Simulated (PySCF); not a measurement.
Job for PySCF: U-HF/6-31G* on HCl, a point of a bond scan (R = 2.564 Å).

```python
from pyscf import gto, scf, dft, mp
from pyscf.data.elements import chemcore

mol = gto.M(
    atom='''
    Cl   -0.00000000   -0.00000000   -0.07122300
    H     0.00000000    0.00000000    2.49280508
    ''',
    basis='6-31g*',
    cart=True,
    charge=0, spin=0, verbose=3, max_memory=1800)
mf = scf.UHF(mol)
mf.conv_tol = 1e-8
mf.max_cycle = 100
mf.init_guess_breaksym = True
mf.kernel()
if not mf.converged:
    mf = mf.newton().run(mf.mo_coeff, mf.mo_occ)
for _ in range(4):
    mo, _, stable, _ = mf.stability(return_status=True)
    if stable:
        break
    mf.kernel(mf.make_rdm1(mo, mf.mo_occ))
```

It printed:

```
converged SCF energy = -459.859310296833  <S^2> = 1.0226309e-10  2S+1 = 1
<class 'pyscf.scf.uhf.UHF'> wavefunction has an internal instability
converged SCF energy = -459.949339108253  <S^2> = 0.93657597  2S+1 = 2.1786014
<class 'pyscf.scf.uhf.UHF'> wavefunction is stable in the internal stability analysis
```

The calculation finished and met its thresholds. Its determinant has ⟨S²⟩ = 0.94, a mixture of spin states.

Cost: roughly 0.25 core-seconds.
